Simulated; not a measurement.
Pulling on the C1–S2 bond in CH4S (SMILES CS) (multiplicity 1 held, fragments rigid). Energies count from the point at 1.823 Å.
Geometry at that point (charge 0, multiplicity 1):
```csv
atom,x (Å),y (Å),z (Å)
C,-1.0696,-0.4350,0.0783
S,0.5851,0.3188,-0.0544
H,-1.2140,-0.9036,1.0494
H,-1.7831,0.3805,-0.0271
H,-1.2409,-1.1556,-0.7185
H,1.2940,-0.8118,0.0960
```

R- and RO- levels are restricted; in cc, def2 and unpolarised 6-31G sets they are followed outwards from rest. Unrestricted levels (U-) break spin symmetry where that is lower. Curves can end on different states.

Correlated levels freeze the cores.

The values were computed with Gaussian orbitals.

Question: One of these levels gives 68.87 kcal/mol for the energy at R = 5.834 Å. Which?
A) R-PBE/cc-pV(T+d)Z
B) R-SCS-MP2/cc-pV(T+d)Z
C) U-MP2/cc-pV(T+d)Z
D) R-CCSD(T)/cc-pV(T+d)Z

Answer: B, R-SCS-MP2/cc-pV(T+d)Z. The others give 111.84 (R-PBE/cc-pV(T+d)Z), 87.72 (U-MP2/cc-pV(T+d)Z), 54.74 (R-CCSD(T)/cc-pV(T+d)Z). This far out, restricted CCSD(T) has turned over and lies well below U-CCSD(T): its value is a failure of the method on a closed-shell reference, not the bond's true energy, and the R-PBE and R-SCS-MP2 values are not the bond's energy either.

Doubts at one or more of the structures used: a restricted determinant that unrestricted orbitals would lower (R-PBE/cc-pV(T+d)Z, R-SCS-MP2/cc-pV(T+d)Z, R-CCSD(T)/cc-pV(T+d)Z); a spin-contaminated determinant (U-MP2/cc-pV(T+d)Z); other coupled-cluster roots lie near (R-CCSD(T)/cc-pV(T+d)Z); T1 above 0.05 (R-CCSD(T)/cc-pV(T+d)Z).
